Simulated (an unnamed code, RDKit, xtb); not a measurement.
**C3H4FN: ranking a sample of isomers**

Which of a sample of isomers of C3H4FN is the most stable in the gas at 298.15 K, and what are its properties? The sample is small against all isomers, and the most stable one of this formula need not be in it.

Plan: many cheap relaxations first (GFN2-xTB), then density-functional screening, relaxation at PBE0-D3(BJ)/def2-SVP, vibrations and a final energy. The numbers are computed, not measured.

## Step 1: Possible bonding patterns

Isomers were taken from a list of plausible structures; this is a sample, not all of them. That gives 3 candidates.

Candidates are built by distance geometry, with a force field where one applies, in up to four conformers (letters a to d).

## Step 2: First filter: tight binding

All 3 starts are relaxed the same way. One of them, c234a (taken from a list of positional isomers, embedded by distance geometry and MMFF94), in full:

start.xyz

```xyz
9
c234a
C     -0.450958     0.958012     2.821678
C     -0.754474     1.053189     1.692202
C     -1.030263     1.163846     0.214366
F     -2.242933     0.455057    -0.001184
N     -0.003428     0.556162    -0.583654
H     -0.228816     0.844687     3.873989
H     -1.211647     2.224246    -0.062449
H      0.872931     0.872497    -0.323261
H     -0.045677    -0.472016    -0.374859
```

Run with:

```
xtb start.xyz --gfn 2 --opt
```

The log of the run, shortened:

```text
* xtb version 6.7.1
[...]
          :  # basis functions                  24          :
[...]
          :  # electrons                        28          :
[...]
          :  Hamiltonian                  GFN2-xTB          :
[...]
          :  net charge                          0          :
          :  unpaired electrons                  0          :
[...]
   *** convergence criteria satisfied after 10 iterations ***
[...]
   *** GEOMETRY OPTIMIZATION CONVERGED AFTER 14 ITERATIONS ***
[...]
   *** convergence criteria satisfied after 3 iterations ***
[...]
         ::                     SUMMARY                     ::
         :::::::::::::::::::::::::::::::::::::::::::::::::::::
         :: total energy             -16.022825691720 Eh    ::
         :: gradient norm              0.000824406203 Eh/a0 ::
         :: HOMO-LUMO gap              5.701885798601 eV    ::
         ::.................................................::
         :: SCC energy               -16.251662397496 Eh    ::
         :: -> isotropic ES            0.026442886421 Eh    ::
         :: -> anisotropic ES          0.001728877832 Eh    ::
         :: -> anisotropic XC          0.009361953349 Eh    ::
         :: -> dispersion             -0.003971207456 Eh    ::
         :: repulsion energy           0.228836705776 Eh    ::
         :: add. restraining           0.000000000000 Eh    ::
         :: total charge               0.000000000000 e     ::
         :::::::::::::::::::::::::::::::::::::::::::::::::::::
[...]
        14        2.0000           -0.3971673             -10.8075 (HOMO)
        15                         -0.1876269              -5.1056 (LUMO)
[...]
     #   Z          covCN         q      C6AA      α(0)
     1   6          1.909    -0.083    33.386     9.332
     2   6          1.966    -0.043    32.214     9.166
     3   6          3.592     0.237    17.463     6.053
     4   9          0.788    -0.247    11.737     4.047
     5   7          2.633    -0.331    28.530     7.933
     6   1          0.928     0.091     1.865     2.136
     7   1          0.923     0.061     2.192     2.315
     8   1          0.860     0.153     1.378     1.839
     9   1          0.860     0.163     1.318     1.798
[...]
     #   Z sym  total        # sym  WBO       # sym  WBO       # sym  WBO
 ---------------------------------------------------------------------------
     1   6      3.972 --     2      2.910     6      0.967
     2   6      3.976 --     1      2.910     3      1.006
     3   6      3.914 --     5      1.020     2      1.006     7      0.943
                             4      0.916
     4   9      1.012 --     3      0.916
     5   7      3.037 --     3      1.020     8      0.960     9      0.958
     6   1      0.992 --     1      0.967
     7   1      0.996 --     3      0.943
     8   1      0.976 --     5      0.960
     9   1      0.974 --     5      0.958
 ---------------------------------------------------------------------------
[...]
molecular dipole:
                 x           y           z       tot (Debye)
 q only:        0.854       0.247       0.308
   full:        1.122       0.277       0.633       3.350
molecular quadrupole (traceless):
[...]
          | TOTAL ENERGY              -16.022825691720 Eh   |
          | GRADIENT NORM               0.000824406203 Eh/α |
          | HOMO-LUMO GAP               5.701885798601 eV   |
           -------------------------------------------------
[...]
```

## Step 3: What the search left

3 of the 3 relaxations converged. 3 distinct structures remain:

| label | start | SMILES after | spin | energy (kcal/mol) |
| --- | --- | --- | --- | --- |
| c913a | drawn | NC#CCF | singlet | 0.0 |
| c234a | drawn | C#C[C@@H](N)F | singlet | 9.0 |
| c424a | drawn | NCC#CF | singlet | 13.6 |

## Step 4: Second filter: single points

A choice of the minima (the low ones first, few conformers of a pattern, up to a cap) and the lowest that fell apart get a single point at r2SCAN-D4/def2-SVP on the tight-binding geometry, and one at HF/STO-3G for comparison. Some singlets are also tried as triplets at the same geometry (label ending in t). The first, c913a:

input.yaml

```yaml
basis:
  gaussian: {orbitals: def2-SVP}
crystal:
  periodic: [false, false, false]
  atoms:
    - symbol: C
      position_ang: [-0.601488, 1.621279, 1.294805]
    - symbol: C
      position_ang: [-0.454667, 0.691283, 0.546052]
    - symbol: C
      position_ang: [-0.386174, -0.520208, -0.235076]
    - symbol: F
      position_ang: [-1.116908, -1.549775, 0.338875]
    - symbol: "N"
      position_ang: [-0.655108, 2.750417, 2.010936]
    - symbol: H
      position_ang: [-1.572304, 3.174769, 2.051997]
    - symbol: H
      position_ang: [-0.207199, 2.692000, 2.915817]
    - symbol: H
      position_ang: [-0.806460, -0.366324, -1.236554]
    - symbol: H
      position_ang: [0.647134, -0.881269, -0.308943]
hamiltonian: {xc: {name: r2SCAN}, dispersion: d4}
scf: {lower_state_search: off}
output: {orbitals: {seedname: orbitals}}
```

Run with:

```
dft run input.yaml --threads 2 --pin off --max-ram 5220MiB --events-out events.jsonl --progress --plain --runs-dir runs
```

The log of the run, shortened:

```text
Warning: RAYON_NUM_THREADS=2 ignored (pool sized by the plan → 2); use --threads N
Functional definition: r2SCAN
  name "r2SCAN"
[...]
1026 factors; their error is unknown
[...]
mean field -7371.11085768 eV, -270.8833277013 hartree, gradient 3.4e-6 eV, S^2 0.000000; 0 other end points of the search recorded, 0 dependent functions left out
reference -7371.11086581 eV, -270.8833280001 hartree; 19, 19 occupied and 71, 71 virtual orbitals, 1026 factors
Total energy: -7371.14350396 eV, -270.8845274299 hartree
Checks for a lower state left out: stability, starts, cluster_reference, orbital_swaps, neighbouring_geometries, increment
```

It took 1.1 s on 2 threads of Arm Neoverse V2, shared host.

Relative energies in kcal/mol, each column from its lowest structure that stays in one piece:

| label | SMILES | spin | GFN2-xTB | HF/STO-3G | r2SCAN-D4/def2-SVP |
| --- | --- | --- | --- | --- | --- |
| c913a | NC#CCF | singlet | 0.0 | 0.0 | 0.0 |
| c234a | C#C[C@@H](N)F | singlet | 9.0 | 1.2 | 2.8 |
| c424a | NCC#CF | singlet | 13.6 | 2.7 | 19.5 |
| c913at | NC#CCF | triplet | – | – | 120.8 |
| c234at | C#C[C@@H](N)F | triplet | – | – | 124.7 |
| c424at | NCC#CF | triplet | – | – | 155.4 |

## Step 5: Refinement at PBE0-D3(BJ)/def2-SVP

3 candidates are relaxed at PBE0-D3(BJ)/def2-SVP (chosen among the lowest in one piece). The first, c913a:

input.yaml

```yaml
crystal:
  periodic: [false, false, false]
  atoms:
    - {symbol: C, position_ang: [-0.601488, 1.621279, 1.294805]}
    - {symbol: C, position_ang: [-0.454667, 0.691283, 0.546052]}
    - {symbol: C, position_ang: [-0.386174, -0.520208, -0.235076]}
    - {symbol: F, position_ang: [-1.116908, -1.549775, 0.338875]}
    - {symbol: N, position_ang: [-0.655108, 2.750417, 2.010936]}
    - {symbol: H, position_ang: [-1.572304, 3.174769, 2.051997]}
    - {symbol: H, position_ang: [-0.207199, 2.692000, 2.915817]}
    - {symbol: H, position_ang: [-0.806460, -0.366324, -1.236554]}
    - {symbol: H, position_ang: [0.647134, -0.881269, -0.308943]}
basis:
  gaussian: {orbitals: def2-SVP}
hamiltonian: {xc: {name: PBE0}, dispersion: d3bj}
scf: {lower_state_search: "off"}
relax: {f_tol: 0.003}
```

Run with:

```
dft run input.yaml --threads 2 --pin off --max-ram 5220MiB --events-out events.jsonl --progress --plain --runs-dir runs
```

The log of the run, shortened:

```text
Warning: RAYON_NUM_THREADS=2 ignored (pool sized by the plan → 2); use --threads N
[...]
Functional definition: PBE0
  name "PBE0"
[...]
1012 factors; integrals over basis functions are off by at most 3.4e-4 eV
[...]
mean field -7367.06704467 eV, -270.7347203141 hartree, gradient 2.6e-6 eV, S^2 0.000000; 0 other end points of the search recorded, 0 dependent functions left out
[...]
reference -7367.06706569 eV, -270.7347210866 hartree; 19, 19 occupied and 71, 71 virtual orbitals, 1012 factors
relax step   1: F+E_penalty+E_count = -7367.18202229 eV  Δ(F+E_penalty+E_count) = +0.000e0 eV  max|allowed force component| = 1.284e0 eV/Å  Δτ_max = 0.0000 Å  (15 SCF iters, accepted)
[...]
relax step   3: F+E_penalty+E_count = -7367.22004959 eV  Δ(F+E_penalty+E_count) = -7.048e-3 eV  max|allowed force component| = 2.437e-1 eV/Å  Δτ_max = 0.0111 Å  (21 SCF iters, accepted)
[...]
Atom 0 at    -0.598353     1.628409     1.296609 Å, force    -0.000489    -0.000173     0.000655 eV/Å
Atom 1 at    -0.502039     0.639799     0.594026 Å, force    -0.000008    -0.000318    -0.000141 eV/Å
Atom 2 at    -0.403762    -0.550839    -0.224283 Å, force     0.000449    -0.000403    -0.000855 eV/Å
Atom 3 at    -1.106004    -1.625093     0.281003 Å, force     0.000281     0.000031    -0.000491 eV/Å
Atom 4 at    -0.667114     2.744365     2.026857 Å, force     0.000285     0.001622     0.000464 eV/Å
Atom 5 at    -1.557730     3.228482     2.046112 Å, force    -0.000025    -0.000092    -0.000066 eV/Å
Atom 6 at    -0.185330     2.741892     2.918941 Å, force     0.000020    -0.000108    -0.000032 eV/Å
Atom 7 at    -0.786933    -0.341949    -1.238913 Å, force    -0.000416    -0.000259     0.000137 eV/Å
Atom 8 at     0.654092    -0.852894    -0.322443 Å, force    -0.000098    -0.000299     0.000329 eV/Å
Dipole moment:     0.043265     0.538064     0.231935 e Å
Checks for a lower state left out: stability, starts, cluster_reference, orbital_swaps, neighbouring_geometries, increment
```

Wall time 11 s (2 threads of Arm Neoverse V2, shared host); peak memory 0.15 GiB.

Energy change by step (eV): 0.0000, -0.0310, -0.0380, -0.0446, -0.0446, -0.0469, -0.0471, -0.0471, -0.0471.

After the run. Bond lengths: C1–C2 1.217 Å, C2–C3 1.448 Å, C3–F4 1.379 Å, C1–N5 1.335 Å, N5–H6 1.014 Å, N5–H7 1.014 Å, C3–H8 1.105 Å, C3–H9 1.105 Å. Some angles: C1–C2–C3 178.9°, C2–C1–N5 177.3°, C2–C3–F4 113.5°, C2–C3–H8 109.9°, C2–C3–H9 109.9°, F4–C3–H8 107.9°, F4–C3–H9 107.9°, C1–N5–H6 117.0°, C1–N5–H7 117.0°, H8–C3–H9 107.6°.

## Step 6: Ranking at PBE0-D3(BJ)/def2-SVP

| label | spin | r2SCAN-D4/def2-SVP (kcal/mol) | PBE0-D3(BJ)/def2-SVP, relaxed (kcal/mol) | time |
| --- | --- | --- | --- | --- |
| c913a | singlet | 0.0 | 0.0 | 11 s |
| c234a | singlet | 2.8 | 3.0 | 24 s |
| c424a | singlet | 19.5 | 18.8 | 14 s |

c913a: Bond lengths: C1–C2 1.217 Å, C2–C3 1.448 Å, C3–F4 1.379 Å, C1–N5 1.335 Å, N5–H6 1.014 Å, N5–H7 1.014 Å, C3–H8 1.105 Å, C3–H9 1.105 Å. Some angles: C1–C2–C3 178.9°, C2–C1–N5 177.3°, C2–C3–F4 113.5°, C2–C3–H8 109.9°, C2–C3–H9 109.9°, F4–C3–H8 107.9°, F4–C3–H9 107.9°, C1–N5–H6 117.0°, C1–N5–H7 117.0°, H8–C3–H9 107.6°.

c234a: Bond lengths: C1–C2 1.210 Å, C2–C3 1.472 Å, C3–F4 1.382 Å, C3–N5 1.413 Å, C1–H6 1.075 Å, C3–H7 1.104 Å, N5–H8 1.011 Å, N5–H9 1.014 Å. Some angles: C1–C2–C3 178.1°, C2–C3–F4 107.7°, C2–C3–N5 113.8°, F4–C3–N5 110.7°, C2–C1–H6 179.6°, C2–C3–H7 109.0°, F4–C3–H7 106.4°, N5–C3–H7 108.9°, C3–N5–H8 114.6°, C3–N5–H9 114.5°.

c424a: Bond lengths: C1–C2 1.463 Å, C2–C3 1.205 Å, C3–F4 1.276 Å, C1–N5 1.452 Å, N5–H6 1.018 Å, N5–H7 1.018 Å, C1–H8 1.104 Å, C1–H9 1.112 Å. Some angles: C1–C2–C3 178.1°, C2–C1–N5 111.9°, C2–C3–F4 179.2°, C2–C1–H8 108.2°, C2–C1–H9 107.5°, N5–C1–H8 108.4°, N5–C1–H9 114.9°, C1–N5–H6 109.7°, C1–N5–H7 109.9°, H8–C1–H9 105.6°.

(Continued in part 2 of 2.)
